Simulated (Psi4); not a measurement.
# SiNH4 (SMILES [NH][SiH3]) at UM06-2X/def2-TZVP

Aim: the vertical doublet–quartet gap of SiNH4 at UM06-2X/def2-TZVP, from 2 runs. 

Program for the calculation: Psi4 1.11.

1 further run of the same task is left out (set aside as unsound or not needed).

## (1) The molecule

SiNH4 has 6 atoms, charge 0, and is taken as a doublet. As SMILES, `[NH][SiH3]`. The coordinates come from a PBE0-D4/def2-TZVP relaxation.

Bond lengths: N1–Si2 1.753 Å, N1–H3 1.023 Å, Si2–H4 1.491 Å, Si2–H5 1.491 Å, Si2–H6 1.481 Å. Angles: N1–Si2–H4 110.8°, N1–Si2–H5 109.1°, N1–Si2–H6 109.3°, Si2–N1–H3 111.9°, H4–Si2–H5 108.6°, H4–Si2–H6 109.5°, H5–Si2–H6 109.5°.

## (2) The energy at UM06-2X/def2-TZVP

Contents of run.py:

```python
import psi4

psi4.set_memory('2200 MB')
psi4.set_num_threads(1)
psi4.core.set_output_file('output.dat', False)

m = psi4.geometry("""
0 2
N      0.592100    -0.835200     0.909500
Si    -0.203700     0.347600    -0.110000
H      0.922800    -1.640700     0.372700
H     -1.310600    -0.282300    -0.885500
H      0.789500     0.911800    -1.068900
H     -0.748100     1.434800     0.736200
symmetry c1
no_reorient
no_com
""")

psi4.set_options({
    'basis': 'def2-TZVP',
    'reference': 'uks',
    'puream': True,
    'e_convergence': 1e-09,
    'd_convergence': 1e-08,
    'scf_type': 'pk',
    'dft_radial_points': 99,
    'dft_spherical_points': 590,
    'maxiter': 100,
})

e, wfn = psi4.energy('M06-2X', return_wfn=True)
print(f'M06-2X energy: {e:.10f} Eh')
for k, v in sorted(psi4.core.scalar_variables().items()):
    print(f'{k:45s} {v:18.10f}')
```

On the command line:

```console
python run.py
```

output.dat:

```text
[...]
  Running in c1 symmetry.
[...]
  Nuclear repulsion =   56.674425113493072
[...]
  Multiplicity = 2
[...]
  Nalpha       = 13
  Nbeta        = 12
[...]
    Number of basis functions: 92
[...]
   @UKS iter   1:  -346.36771337178902   -4.38673e-01   6.60693e-03 DIIS/ADIIS
[...]
   @UKS iter  15:  -346.56224213518419   -6.70752e-12   3.46445e-09 DIIS
[...]
   @S^2 Observed:                7.541602211E-01
[...]
    Orbital Energies [Eh]
    ---------------------
    Alpha Occupied:
       1A    -67.015586     2A    -14.769185     3A     -5.555813
       4A     -3.866484     5A     -3.866049     6A     -3.865617
       7A     -0.947674     8A     -0.615928     9A     -0.503911
      10A     -0.445172    11A     -0.420181    12A     -0.369319
      13A     -0.366775
    Alpha Virtual:
      14A      0.035620    15A      0.084272    16A      0.092782
      17A      0.106247    18A      0.112926    19A      0.195920
      20A      0.200694    21A      0.253822    22A      0.260731
      23A      0.271691    24A      0.293997    25A      0.327418
[...]
  @UKS Final Energy:  -346.56224213518419
   => Energetics <=
    Nuclear Repulsion Energy =             56.6744251134930721
    One-Electron Energy =                -590.4438639487697174
    Two-Electron Energy =                 201.1256731741641488
    DFT Exchange-Correlation Energy =     -13.9184764740716549
    Empirical Dispersion Energy =           0.0000000000000000
    VV10 Nonlocal Energy =                  0.0000000000000000
    Total Energy =                       -346.5622421351841922
[...]
 Multipole Moments:
 ------------------------------------------------------------------------------------
     Multipole            Electronic (a.u.)      Nuclear  (a.u.)        Total (a.u.)
 ------------------------------------------------------------------------------------
 L = 1.  Multiply by 2.5417464519 to convert [e a0] to [Debye]
 Dipole X            :         -1.8148694            1.7886258           -0.0262436
 Dipole Y            :          0.9067036           -1.0514436           -0.1447400
 Dipole Z            :         -8.0797916            7.5229997           -0.5567919
 Magnitude           :                                                    0.5758955
[...]
```

On the terminal:

```text
M06-2X energy: -346.5622421352 Eh
CURRENT ENERGY                                   -346.5622421352
CURRENT REFERENCE ENERGY                         -346.5622421352
DD SOLVATION ENERGY                                 0.0000000000
DFT FUNCTIONAL TOTAL ENERGY                      -346.5622421352
DFT TOTAL ENERGY                                 -346.5622421352
DFT VV10 ENERGY                                     0.0000000000
DFT XC ENERGY                                     -13.9184764741
GRID ELECTRONS ALPHA                               13.0000000186
GRID ELECTRONS BETA                                12.0000000014
GRID ELECTRONS TOTAL                               25.0000000200
NUCLEAR REPULSION ENERGY                           56.6744251135
ONE-ELECTRON ENERGY                              -590.4438639488
PCM POLARIZATION ENERGY                             0.0000000000
PE ENERGY                                           0.0000000000
SCF ITERATION ENERGY                             -346.5622421352
SCF ITERATIONS                                     15.0000000000
SCF TOTAL ENERGY                                 -346.5622421352
TWO-ELECTRON ENERGY                               201.1256731742
XC GRID RADIAL POINTS                              99.0000000000
XC GRID SPHERICAL POINTS                          590.0000000000
XC GRID TOTAL POINTS                           336195.0000000000
```

Run time: 41 s. Hardware: 1 thread of AMD EPYC 9R45 (Zen 5), shared host; peak memory 1.3 GiB.

## (3) The quartet: energy and forces at UM06-2X/def2-TZVP

Contents of input.in:

```
memory 2.2 GB

molecule {
  0 4
  N      0.592100    -0.835200     0.909500
  Si    -0.203700     0.347600    -0.110000
  H      0.922800    -1.640700     0.372700
  H     -1.310600    -0.282300    -0.885500
  H      0.789500     0.911800    -1.068900
  H     -0.748100     1.434800     0.736200
  symmetry c1
}

set globals {
  reference            uks
  puream               true
  e_convergence        1e-09
  d_convergence        1e-08
  scf_type             pk
  dft_radial_points    99
  dft_spherical_points 590
  maxiter              100
}

E = gradient('m06-2x/def2-TZVP')
```

On the command line:

```console
psi4 -n 1 input.in input.out
```

input.out, cut to the lines that bear on the results:

```text
[...]
  Running in c1 symmetry.
[...]
  Nuclear repulsion =   56.674425113493072
[...]
  Multiplicity = 4
[...]
  Nalpha       = 14
  Nbeta        = 11
[...]
    Number of basis functions: 92
[...]
   @UKS iter   1:  -346.15986326872780   -2.30823e-01   5.56885e-03 DIIS/ADIIS
[...]
   @UKS iter  18:  -346.31881965010211   -1.75646e-11   9.30935e-09 DIIS
[...]
   @S^2 Observed:                3.761142829E+00
[...]
  @UKS Final Energy:  -346.31881965010211
   => Energetics <=
    Nuclear Repulsion Energy =             56.6744251134930721
    One-Electron Energy =                -588.9629280778096927
    Two-Electron Energy =                 199.8299405060211029
    DFT Exchange-Correlation Energy =     -13.8602571918065642
    Empirical Dispersion Energy =           0.0000000000000000
    VV10 Nonlocal Energy =                  0.0000000000000000
    Total Energy =                       -346.3188196501021139
[...]
 Multipole Moments:
 ------------------------------------------------------------------------------------
     Multipole            Electronic (a.u.)      Nuclear  (a.u.)        Total (a.u.)
 ------------------------------------------------------------------------------------
 L = 1.  Multiply by 2.5417464519 to convert [e a0] to [Debye]
 Dipole X            :          0.6915353           -0.5146409            0.1768944
 Dipole Y            :         -0.7117221            0.5335579           -0.1781642
 Dipole Z            :          2.0012743           -1.5189854            0.4822888
 Magnitude           :                                                    0.5437248
[...]
  -Total Gradient:
     Atom            X                  Y                   Z
    ------   -----------------  -----------------  -----------------
       1       -0.003875248701     0.001803420043    -0.019027650217
       2        0.040996545502    -0.068130372836     0.031019871581
       3       -0.024008308418     0.045720964899     0.002930932565
       4       -0.004907730662     0.007526899423    -0.006787190512
       5       -0.004705102511     0.007457062322    -0.006665282635
       6       -0.003505699749     0.005639658788    -0.001438659538
[...]
```

It took 53 s on 1 thread of AMD EPYC 9R45 (Zen 5), shared host; peak memory 1.3 GiB.

## (4) Outcome

At UM06-2X/def2-TZVP:

| quantity | value |
| --- | --- |
| doublet: total energy | -346.56224 Eh |
| doublet: dipole moment | 1.46 D |
| doublet: HOMO energy (highest over α and β) | -9.38 eV |
| doublet: LUMO energy (lowest over α and β) | -2.29 eV |
| doublet: ⟨S²⟩ | 0.754 |
| quartet: total energy | -346.31882 Eh |
| quartet: dipole moment | 1.38 D |
| quartet: HOMO energy (highest over α and β) | -2.93 eV |
| quartet: ⟨S²⟩ | 3.761 |
| quartet: largest force on an atom | 4.389 eV/Å |
| vertical energy of the quartet above the doublet | 6.624 eV |

In words: At this shape the quartet lies 6.62 eV (639 kJ/mol) above the doublet.
